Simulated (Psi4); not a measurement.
# UM06-2X/def2-SVP (density fitting with cc-pvqz-jkfit, sweep point 5) run of BHSCl (SMILES S[B]Cl)

What is the vertical doublet–quartet gap of BHSCl at UM06-2X/def2-SVP (density fitting with cc-pvqz-jkfit, sweep point 5)? The job is set up through a Python script.

Program for the calculation: Psi4 1.11.

2 further runs of the same task are left out: 2 set aside as unsound or not needed.

## 1. The system as given

BHSCl has 4 atoms, charge 0, and is taken as a doublet. SMILES: `S[B]Cl`. Geometry: relaxed at PBE0-D4/def2-TZVP.

Bond lengths: S1–B2 1.766 Å, B2–Cl3 1.722 Å, S1–H4 1.344 Å. Angles: S1–B2–Cl3 124.8°, B2–S1–H4 96.3°.

## 2. The energy at UM06-2X/def2-SVP (density fitting with cc-pvqz-jkfit, sweep point 5)

Input file job.py:

```python
import psi4

psi4.set_memory('1600 MB')
psi4.set_num_threads(1)
psi4.core.set_output_file('run.log', False)

m = psi4.geometry("""
0 2
S      1.07034088    -1.49118288     1.00420046
B     -0.56616195     0.89894272    -0.65346729
Cl    -3.80609739     1.16407129    -0.80747997
H      3.40698723    -0.68578161     0.41838536
units au
symmetry c1
""")

psi4.set_options({
    'basis': 'def2-SVP',
    'reference': 'uks',
    'puream': True,
    'scf_type': 'df',
    'dft_radial_points': 99,
    'dft_spherical_points': 590,
    'df_basis_scf': 'cc-pvqz-jkfit',
    'maxiter': 150,
})

E, wfn = psi4.energy("m06-2x", return_wfn=True)
print(f'total energy {E:.8f} hartree = {E * 27.211386:.5f} eV')
```

Launch:

```bash
$ python job.py
```

run.log, cut to the lines that bear on the results:

```text
[...]
  Running in c1 symmetry.
[...]
  Nuclear repulsion =  106.345080281420010
[...]
  Multiplicity = 2
[...]
  Nalpha       = 20
  Nbeta        = 19
[...]
    Number of basis functions: 55
[...]
   @DF-UKS iter   1:  -883.47849044721181   -1.39834e-01   3.81995e-03 DIIS/ADIIS
[...]
   @DF-UKS iter  10:  -883.50962672229559   -1.05515e-08   2.38602e-07 DIIS
[...]
   @S^2 Observed:                7.558497210E-01
[...]
    Orbital Energies [Eh]
    ---------------------
    Alpha Occupied:
       1A   -102.651365     2A    -89.921895     3A     -9.822234
       4A     -8.287717     5A     -7.547661     6A     -7.543723
       7A     -7.543661     8A     -7.142848     9A     -6.210169
      10A     -6.208683    11A     -6.205590    12A     -0.951886
      13A     -0.848829    14A     -0.571475    15A     -0.497183
      16A     -0.448939    17A     -0.433139    18A     -0.417550
      19A     -0.348180    20A     -0.255160
    Alpha Virtual:
      21A     -0.014467    22A      0.059975    23A      0.155125
      24A      0.181420    25A      0.214157    26A      0.287383
[...]
  @DF-UKS Final Energy:  -883.50962672229559
   => Energetics <=
    Nuclear Repulsion Energy =            106.3450802814200102
    One-Electron Energy =               -1429.9607850502807196
    Two-Electron Energy =                 467.7511921414312610
    DFT Exchange-Correlation Energy =     -27.6451140948660772
    Empirical Dispersion Energy =           0.0000000000000000
    VV10 Nonlocal Energy =                  0.0000000000000000
    Total Energy =                       -883.5096267222955930
[...]
 Multipole Moments:
 ------------------------------------------------------------------------------------
     Multipole            Electronic (a.u.)      Nuclear  (a.u.)        Total (a.u.)
 ------------------------------------------------------------------------------------
 L = 1.  Multiply by 2.5417464519 to convert [e a0] to [Debye]
 Dipole X            :         -2.7627038            3.2177625            0.4550587
 Dipole Y            :          1.2808076           -1.3650286           -0.0842210
 Dipole Z            :         -0.8702665            0.9249063            0.0546397
 Magnitude           :                                                    0.4660011
[...]
```

The script printed:

```text
total energy -883.50962672 hartree = -24041.52149 eV
```

It took 8.1 s on 1 thread of AMD EPYC 9R45 (Zen 5), shared host; peak memory 0.93 GiB.

## 3. The quartet at the same level

Input file job.py:

```python
import psi4

psi4.set_memory('1600 MB')
psi4.set_num_threads(1)
psi4.set_output_file('output.dat', False)

mol = psi4.geometry("""
0 4
S      1.07034088    -1.49118288     1.00420046
B     -0.56616195     0.89894272    -0.65346729
Cl    -3.80609739     1.16407129    -0.80747997
H      3.40698723    -0.68578161     0.41838536
units bohr
symmetry c1
""")

options = {'basis': 'def2-SVP', 'reference': 'uks', 'puream': True, 'scf_type': 'df', 'dft_radial_points': 99, 'dft_spherical_points': 590, 'df_basis_scf': 'cc-pvqz-jkfit', 'maxiter': 150}
psi4.set_options(options)

e, wfn = psi4.energy("M06-2X", return_wfn=True)
print(f'total energy {e:.8f} hartree = {e * 27.211386:.5f} eV')
```

Launch:

```bash
$ python job.py
```

output.dat, cut to the lines that bear on the results:

```text
[...]
  Running in c1 symmetry.
[...]
  Nuclear repulsion =  106.345080281420010
[...]
  Multiplicity = 4
[...]
  Nalpha       = 21
  Nbeta        = 18
[...]
    Number of basis functions: 55
[...]
   @DF-UKS iter   1:  -883.24811709005724    9.05394e-02   5.27480e-03 ADIIS/DIIS
[...]
   @DF-UKS iter  10:  -883.31744091381051   -4.51699e-08   8.87521e-07 DIIS
[...]
   @S^2 Observed:                3.758406312E+00
[...]
    Orbital Energies [Eh]
    ---------------------
    Alpha Occupied:
       1A   -102.615914     2A    -90.021797     3A     -9.785175
       4A     -8.381969     5A     -7.510048     6A     -7.509476
       7A     -7.507052     8A     -7.052254     9A     -6.314482
      10A     -6.302260    11A     -6.299488    12A     -0.940166
      13A     -0.905263    14A     -0.596742    15A     -0.523183
      16A     -0.471982    17A     -0.469081    18A     -0.394408
      19A     -0.391061    20A     -0.229028    21A     -0.153075
    Alpha Virtual:
      22A      0.017374    23A      0.144246    24A      0.179945
      25A      0.217133    26A      0.307074    27A      0.337365
[...]
  @DF-UKS Final Energy:  -883.31744091381051
   => Energetics <=
    Nuclear Repulsion Energy =            106.3450802814200102
    One-Electron Energy =               -1429.3215954191177843
    Two-Electron Energy =                 467.2998608385225339
    DFT Exchange-Correlation Energy =     -27.6407866146352816
    Empirical Dispersion Energy =           0.0000000000000000
    VV10 Nonlocal Energy =                  0.0000000000000000
    Total Energy =                       -883.3174409138105148
[...]
 Multipole Moments:
 ------------------------------------------------------------------------------------
     Multipole            Electronic (a.u.)      Nuclear  (a.u.)        Total (a.u.)
 ------------------------------------------------------------------------------------
 L = 1.  Multiply by 2.5417464519 to convert [e a0] to [Debye]
 Dipole X            :         -1.9674595            3.2177625            1.2503029
 Dipole Y            :          0.2901325           -1.3650286           -1.0748961
 Dipole Z            :         -0.1841876            0.9249063            0.7407186
 Magnitude           :                                                    1.8075738
[...]
```

Standard output:

```text
total energy -883.31744091 hartree = -24036.29185 eV
```

Wall time 8.1 s (1 thread of AMD EPYC 9R45 (Zen 5), shared host); peak memory 0.94 GiB.

## 4. What came out

At UM06-2X/def2-SVP (density fitting with cc-pvqz-jkfit, sweep point 5):

```
                                        quantity          value
                           doublet: total energy  -883.50963 Eh
                          doublet: dipole moment         1.18 D
     doublet: HOMO energy (highest over α and β)       -6.94 eV
      doublet: LUMO energy (lowest over α and β)       -1.00 eV
                                   doublet: ⟨S²⟩          0.756
                           quartet: total energy  -883.31744 Eh
                          quartet: dipole moment         4.59 D
     quartet: HOMO energy (highest over α and β)       -4.17 eV
                                   quartet: ⟨S²⟩          3.758
vertical energy of the quartet above the doublet       5.230 eV
```

At this shape the quartet lies 5.23 eV (505 kJ/mol) above the doublet.
